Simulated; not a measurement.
Job for the program: R-B3LYP/def2-TZVPPD on CH4 (SMILES C) with ghost functions, monomers drawn apart or pushed together. Files ending in .json are basis or fitting sets from the Basis Set Exchange.

Input:
```yaml
crystal:
  periodic: [false, false, false]
  atoms:
    - {symbol: C, position_ang: [-0.01887497, 0.02546749, -0.10358059]}
    - {symbol: H, position_ang: [0.69670926, 0.08019702, 0.71586449]}
    - {symbol: H, position_ang: [0.51196124, 0.02465682, -1.05456223]}
    - {symbol: H, position_ang: [-0.60206231, -0.89292528, -0.02499005]}
    - {symbol: H, position_ang: [-0.68415836, 0.88923236, -0.07213916]}
basis:
  gaussian:
    orbitals: def2-TZVPPD.json
    ghost_atoms:
      - {symbol: N, position_ang: [-1.08600257, 0.07336361, 3.71479679]}
      - {symbol: C, position_ang: [0.12050405, 0.15030676, 4.32698646]}
      - {symbol: O, position_ang: [1.18820179, 0.18520364, 3.75747718]}
      - {symbol: H, position_ang: [-1.13187819, 0.04230558, 2.70889803]}
      - {symbol: H, position_ang: [-1.93715715, 0.04928709, 4.24740049]}
      - {symbol: H, position_ang: [0.03326808, 0.17876868, 5.42868568]}
hamiltonian:
  xc: {name: B3LYP}
scf: {lower_state_search: off}
```

Program output:

```
WARN dft: RAYON_NUM_THREADS=1 ignored (pool sized by the plan → 1); use --threads N
Functional definition: B3LYP
these checks for a lower state are left out or cut short: stability, starts, cluster_reference, orbital_swaps, neighbouring_geometries, increment
integrals: 0.14 GiB planned
1081 factors; their error is unknown
mean field: 1.38 GiB planned
mean field evaluation 1: about -1097.5790 eV, gradient 5.0e1 eV
mean field evaluation 2: about -1095.3962 eV, gradient 5.4e1 eV
mean field evaluation 4: about -1103.1392 eV, gradient 6.4e-2 eV
mean field evaluation 8: about -1103.1265 eV, gradient 5.6e-3 eV
mean field -1103.12647561 eV, -40.5391502528 hartree, gradient 2.9e-6 eV, S^2 0.000000; 0 other end points of the search recorded, 0 dependent functions left out
reference -1103.12667251 eV, -40.5391574888 hartree; 5, 5 occupied and 265, 265 virtual orbitals, 1081 factors
Total energy: -1103.12667251 eV, -40.5391574888 hartree
Checks for a lower state left out: stability, starts, cluster_reference, orbital_swaps, neighbouring_geometries, increment
```

The calculation finished and met its thresholds.

Cost: very roughly 4 core-seconds.
